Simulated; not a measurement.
This script for a search for lower mean-field states of H4N (charge +1), SMILES [NH4+] with the program through its Python package holds a mistake.

Script `run_states.py`:
```python
"""Does a wider search find a lower mean-field state of H4N(+)?"""

import dft as az
import numpy as np

params = {
    "basis": "def2-TZVP",
    "functional": "b3lyp",
    "net_charge": 1,
}

GEOMETRY = """
N     0.00008    0.00005   -0.00001
H     0.45587   -0.45072    0.80565
H    -0.97790    0.21754    0.23655
H     0.02408   -0.63735   -0.80822
H     0.49788    0.87048   -0.23397
"""

molecule = az.Crystal.molecule()
for line in GEOMETRY.strip().splitlines():
    symbol, *xyz = line.split()
    molecule = molecule.atom(symbol, [float(v) for v in xyz])
symbols = [site.symbol for site in molecule.cartesian_sites]

start = np.array([site.position_ang for site in molecule.cartesian_sites])
for factor in [1.0, 1.25, 1.6]:
    xyz = (start - start.mean(axis=0)) * factor
    scaled = az.Crystal.molecule()
    for symbol, place in zip(symbols, xyz):
        scaled = scaled.atom(symbol, place.tolist())
    job = (
        scaled.calculation()
        .basis(gaussian=params["basis"])
        .functional(params["functional"])
        .charge(params["net_charge"])
        .spin("collinear")
    )
    for search in ("off", "standard"):
        try:
            data = job.scf(lower_state_search=search).run(threads=1, pin="off").report()
        except az.DftError as error:
            print(f"x{factor} search {search}: {type(error).__name__}")
            continue
        state = data["mean_field"]["state"]
        print(f"all distances x{factor}, search {search:8s} E = {data['free_energy_ev']:.5f} eV  <S^2> = {abs(state['spin_squared']):.3f}  other states met: {len(data['mean_field']['others'])}")
```

`python run_states.py` gives:
```text
Traceback (most recent call last):
  File "run_states.py", line 41, in <module>
    data = job.scf(lower_state_search=search).run(threads=1, pin="off").report()
TypeError: 'dict' object is not callable
```

Find the fault and give the corrected script.

The fault: report is a dict, not a method. The change:

```diff
--- before
+++ after
@@ -40,3 +40,3 @@
         try:
-            data = job.scf(lower_state_search=search).run(threads=1, pin="off").report()
+            data = job.scf(lower_state_search=search).run(threads=1, pin="off").report
         except az.DftError as error:
```

The mended script runs so:

Output of `python run_states.py`:
```text
all distances x1.0, search off      E = -1548.97537 eV  <S^2> = 0.000  other states met: 0
all distances x1.0, search standard E = -1548.97537 eV  <S^2> = 0.000  other states met: 0
all distances x1.25, search off      E = -1545.48343 eV  <S^2> = 0.000  other states met: 0
all distances x1.25, search standard E = -1545.48343 eV  <S^2> = 0.000  other states met: 0
all distances x1.6, search off      E = -1537.91175 eV  <S^2> = 0.000  other states met: 0
all distances x1.6, search standard E = -1537.91175 eV  <S^2> = 0.000  other states met: 3
```

Total energies depend on the basis set; only differences at equal settings carry meaning. The count of other states can hold repeated and symmetry-equivalent ends of the search; scaling all distances is a test, and for more than two atoms no physical path. The structure is a rough, unrelaxed start. b3lyp holds the VWN-RPA fit, as in Gaussian; the form of ORCA and Turbomole is b3lyp5. It ran for 4.4 s on 1 thread of Arm Neoverse V1, with other jobs on the host, peak memory 0.16 GiB.
